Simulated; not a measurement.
Correlation energies of C₂H₂FNO, SMILES `N#COCF` by basis set

```csv
atom,x (Å),y (Å),z (Å)
N1,1.749,-1.779,-0.270
C2,1.264,-0.735,-0.188
O3,0.746,0.437,-0.101
C4,-0.676,0.441,0.101
F5,-1.020,1.730,0.173
H6,-1.159,-0.031,-0.759
H7,-0.904,-0.063,1.043
```

Charge 0, multiplicity 1. Geometry: relaxed with PBE0-D4/def2-TZVP. It is a higher conformer; a search finds a lower one. Frozen core, restricted reference. CBS rows extrapolate triple and quadruple zeta; past MP2 they add the triple-zeta difference.

```csv
basis,HF (Eh),MP2 corr.
def2-SVP,-305.36008,-0.77417
def2-TZVPP,-305.73379,-0.97813
def2-QZVPP,-305.74693,-1.05409
```

Q: Estimate the CCSD correlation energy and the (T) correction in each basis where they were run (hartree).

A: 
```
     basis  CCSD corr.       (T)
  def2-SVP    -0.79377  -0.02428
def2-TZVPP    -0.98676  -0.04130
 CBS(def2)    -1.11897     as TZ
```

Wall-clock times of runs on this molecule (7 atoms): PBE0-D4/def2-SVP single point, 0.85 s; PBE0-D4/def2-TZVP vibrational analysis, 82 s. They ran on 2 threads of Arm Neoverse V2. The hosts were shared, so the times are rough. The program was a development build.
